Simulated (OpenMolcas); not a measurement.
**A workflow on triplet F2**

We compute a series of 9 runs (ROHF/cc-pVTZ, CASSCF(14,8)/cc-pVTZ, CASPT2(14,8)/cc-pVTZ, CASPT2[IPEA 0](14,8)/cc-pVTZ, SC-NEVPT2(14,8)/cc-pVTZ, PC-NEVPT2(14,8)/cc-pVTZ, MC-PDFT[tPBE](14,8)/cc-pVTZ, MC-PDFT[ftPBE](14,8)/cc-pVTZ, and more) of triplet F2. 

The results are computed with OpenMolcas 26.06.

### Step 1. Starting point

The species is F2 (2 atoms), meant as a triplet with charge 0. As SMILES of the parent species, `FF`. The coordinates come from a PBE0-D4/def2-TZVP relaxation. That shape belongs to the parent species and isn't relaxed for this state.

Bond lengths: F1–F2 1.376 Å.

### Step 2. A single-point energy at ROHF/cc-pVTZ (run 1)

The input, step1.input:

```
* F2 Hartree-Fock
&GATEWAY
BasLib
$CurrDir
Coord
2
angstrom
F       -0.583900       0.212400      -0.295000
F        0.583900      -0.212400       0.295000
Basis
cc-pVTZ
Group
NoSym
&SEWARD
&SCF
UHF
Spin
3
PrOrbitals
1
&RASSCF
FileOrb
$Project.UnaOrb
Spin
3
Nactel
2 0 0
Inactive
8
Ras2
2
OutOrbitals
Canonical
OrbListing
Few
```

The basis set cc-pVTZ is read from a file made from the Basis Set Exchange's data (not shown).

The run is started by

```sh
$ export MOLCAS_MEM=1860
$ pymolcas step1.input > step1.log
```

Output:

```text
--- Start Module: gateway ---
[...]
--- Stop Module: gateway /rc=_RC_ALL_IS_WELL_ ---
[...]
      Basis functions           60
[...]
--- Start Module: scf ---
[...]
       Convergence after  19 Iterations
[...]
::    Total SCF energy                               -198.6359434905
[...]
      Total spin, S                                     1.0123391710
[...]
--- Stop Module: scf /rc=_RC_ALL_IS_WELL_ ---
[...]
--- Start Module: rasscf ---
[...]
      Number of active orbitals                  2
[...]
      Spin quantum number                      1.0
[...]
      Active orbitals                            2
[...]
      Number of CSFs                             1
[...]
      Number of root(s) required                 1
[...]
      Convergence after  7 iterations
[...]
      printout of CI-coefficients larger than  0.05 for root  1
      energy=    -198.611373
      conf/sym  11     Coeff  Weight
             1  uu   1.00000 1.00000
      Natural orbitals and occupation numbers for root  1
      sym 1:   1.000000   1.000000
      ************************************************************************************************************************
      *                                                    Final results                                                     *
[...]
::    RASSCF root number  1 Total energy:   -198.61137316
[...]
      Total electronic charge=   18.000000
      Total            charge=   -0.000000
[...]
      Dipole Moment (debye):
      Origin of the operator (angstrom)=    0.0000    0.0000    0.0000
                   X=  2.3112E-09               Y= -9.8931E-10               Z=  4.3217E-09           Total=  4.9998E-09
      Quadrupole Moment (debye*angstrom):
[...]
--- Stop Module: rasscf /rc=_RC_ALL_IS_WELL_ ---
[...]
```

Run time: 6.3 s. Hardware: 1 thread of Intel Xeon Platinum 8259CL at 2.50GHz (Skylake/Cascade Lake), shared host; peak memory 0.39 GiB.

### Step 3. A single-point energy at CASSCF(14,8)/cc-pVTZ (run 2)

The input, step2.input:

```
>>> EXPORT MOLCAS_PRINT=2

&GATEWAY
 BasLib=$CurrDir
 Coord
 2
 angstrom
 F       -0.583900       0.212400      -0.295000
 F        0.583900      -0.212400       0.295000
 Basis=cc-pVTZ
 Group=NoSym

&SEWARD

&RASSCF
 FileOrb=$CurrDir/step1.RasOrb
 Spin=3
 Nactel=14 0 0
 Inactive=2
 Ras2=8
 OrbListing=Few
 OrbAppear=Compact
```

The basis set cc-pVTZ is read from a file made from the Basis Set Exchange's data (not shown).

The run is started by

```sh
$ export MOLCAS_MEM=1860
$ pymolcas step2.input > step2.log
```

Output, cut to the lines that bear on the results:

```text
--- Start Module: gateway ---
[...]
--- Stop Module: gateway /rc=_RC_ALL_IS_WELL_ ---
--- Start Module: seward ---
[...]
      Basis functions           60
--- Stop Module: seward /rc=_RC_ALL_IS_WELL_ ---
[...]
--- Start Module: rasscf ---
[...]
      Number of active orbitals                  8
[...]
      Spin quantum number                      1.0
[...]
      Active orbitals                            8
[...]
      Number of CSFs                            28
[...]
      Number of root(s) required                 1
[...]
 ###    WARNING: Problems in orbital optimization.                           ###
 ###############################################################################
  Warning: In symmetry  1, orbital p=   6 has diagonal density matrix element D(p,p) close to two. (2 - D(p,p))= -8.881784E-16
[...]
 ###    WARNING: Problems in orbital optimization.                           ###
 ###############################################################################
  Warning: In symmetry  1, orbital p=   6 has diagonal density matrix element D(p,p) close to two. (2 - D(p,p))=  4.440892E-16
[...]
      Convergence after  8 iterations
[...]
      printout of CI-coefficients larger than  0.05 for root  1
      energy=    -198.669411
      conf/sym  11111111     Coeff  Weight
             1  222222uu  -0.96219 0.92582
            14  22u2u222  -0.27236 0.07418
      Natural orbitals and occupation numbers for root  1
      sym 1:   2.000000   2.000000   1.925818   2.000000   1.925818   2.000000   1.074182   1.074182
      ************************************************************************************************************************
      *                                                    Final results                                                     *
[...]
::    RASSCF root number  1 Total energy:   -198.66941113
[...]
      Total electronic charge=   18.000000
      Total            charge=   -0.000000
[...]
      Dipole Moment (debye):
      Origin of the operator (angstrom)=    0.0000    0.0000    0.0000
                   X=  9.7720E-13               Y=  2.6029E-13               Z=  3.9501E-14           Total=  1.0120E-12
      Quadrupole Moment (debye*angstrom):
[...]
--- Stop Module: rasscf /rc=_RC_ALL_IS_WELL_ ---
[...]
```

Wall time 4.8 s (1 thread of Intel Xeon Platinum 8259CL at 2.50GHz (Skylake/Cascade Lake), shared host); peak memory 0.4 GiB.

Runs 3 to 8 aren't shown in full; the table further down has their settings and results.

### Step 4. The energy at MRCI(14,8)/cc-pVTZ (run 9)

The input, step9.input:

```
&GATEWAY
 BasLib
 $CurrDir
 Coord
 2
 angstrom
 F       -0.583900       0.212400      -0.295000
 F        0.583900      -0.212400       0.295000
 Basis
 cc-pVTZ
 Group
 NoSym

&SEWARD

&RASSCF
 FileOrb
 $CurrDir/step2.RasOrb
 Spin
 3
 Nactel
 14 0 0
 Inactive
 2
 Ras2
 8
 OrbListing
 Few
 OrbAppear
 Compact

&MOTRA
 LumOrb
 Frozen
 2

&GUGA
 Electrons
 14
 Spin
 3
 Inactive
 0
 Active
 8
 CIAll
 1

&MRCI
 SDCI
```

The basis set cc-pVTZ is read from a file made from the Basis Set Exchange's data (not shown).

The run is started by

```sh
$ export MOLCAS_MEM=1860
$ pymolcas step9.input > step9.log
```

Output, cut to the lines that bear on the results:

```text
--- Start Module: gateway ---
[...]
--- Stop Module: gateway /rc=_RC_ALL_IS_WELL_ ---
[...]
      Basis functions           60
[...]
      Number of active orbitals                  8
[...]
      Spin quantum number                      1.0
[...]
      Active orbitals                            8
[...]
      Number of CSFs                            28
[...]
      Number of root(s) required                 1
[...]
 ###    WARNING: Problems in orbital optimization.                           ###
 ###############################################################################
  Warning: In symmetry  1, orbital p=   3 has diagonal density matrix element D(p,p) close to two. (2 - D(p,p))= -4.440892E-16
[...]
      Convergence after  4 iterations
[...]
      printout of CI-coefficients larger than  0.05 for root  1
      energy=    -198.669411
      conf/sym  11111111     Coeff  Weight
             1  222222uu  -0.96219 0.92582
            14  22u2u222  -0.27236 0.07418
      Natural orbitals and occupation numbers for root  1
      sym 1:   2.000000   2.000000   1.925818   2.000000   1.925818   2.000000   1.074182   1.074182
      ************************************************************************************************************************
      *                                                    Final results                                                     *
[...]
::    RASSCF root number  1 Total energy:   -198.66941113
[...]
      Dipole Moment (debye):
      Origin of the operator (angstrom)=    0.0000    0.0000    0.0000
                   X=  1.3279E-12               Y=  2.1377E-13               Z= -1.4320E-13           Total=  1.3526E-12
      Quadrupole Moment (debye*angstrom):
[...]
      *** WARNING: Default frozen orbitals is overwritten by user input.
      *** Default values:   2
[...]
--- Start Module: guga ---
[...]
--- Stop Module: guga /rc=_RC_ALL_IS_WELL_ ---
--- Start Module: mrci ---
[...]
       (But an ACPF correction will be computed)
       USE THE DEFAULT ACPF G-VALUE GFAC=  0.14285714285714285
[...]
                      CI ENERGY:  -199.11705000
[...]
                ACPF CORRECTION:    -0.02916617
[...]
      Total electronic charge=   18.000000
      Total            charge=    0.000000
[...]
     ACPF CORRECTION:     -0.02916617
[...]
  CI State   1     Total energy:   -199.11705000     QDav:     -0.03440076     QACPF:     -0.02916617
[...]
--- Stop Module: mrci /rc=_RC_ALL_IS_WELL_ ---
[...]
```

It took 59 s on 1 thread of Intel Xeon Platinum 8259CL at 2.50GHz (Skylake/Cascade Lake), shared host; peak memory 0.4 GiB.

### Step 5. Overview of the runs

```
run                         level   active rule  inactive  energy (Eh)  dipole moment (D) of the reference  wall time
  1                  ROHF/cc-pVTZ             –         –  -198.611373                                0.00      6.3 s
  2          CASSCF(14,8)/cc-pVTZ  full valence         2  -198.669411                                0.00      4.8 s
  3          CASPT2(14,8)/cc-pVTZ  full valence         2  -199.137952                                0.00      4.5 s
  4  CASPT2[IPEA 0](14,8)/cc-pVTZ  full valence         2  -199.145910                                0.00      4.5 s
  5       SC-NEVPT2(14,8)/cc-pVTZ  full valence         2  -199.086141                                0.00      4.5 s
  6       PC-NEVPT2(14,8)/cc-pVTZ  full valence         2  -199.091029                                0.00      4.5 s
  7   MC-PDFT[tPBE](14,8)/cc-pVTZ  full valence         2  -199.220562                                0.00      3.9 s
  8  MC-PDFT[ftPBE](14,8)/cc-pVTZ  full valence         2  -199.271188                                0.00      3.9 s
  9            MRCI(14,8)/cc-pVTZ  full valence         2  -199.117050                                0.00       59 s
```

### Step 6. What came out

```
                                                 quantity          value
                  run 9, MRCI(14,8)/cc-pVTZ: total energy  -199.11705 Eh
run 9, MRCI(14,8)/cc-pVTZ: dipole moment (CASSCF density)         0.00 D
```

In words: Below the ROHF energy at the same shape and in the same basis (cc-pVTZ): CASSCF(14,8) -58.0 mEh; CASPT2(14,8) -526.6 mEh; CASPT2[IPEA 0](14,8) -534.5 mEh; SC-NEVPT2(14,8) -474.8 mEh; PC-NEVPT2(14,8) -479.7 mEh; MRCI(14,8) -505.7 mEh. Active-space methods hold only the correlation inside their space unless a perturbation or CI step follows. All runs together took 96 s, the longest 59 s.
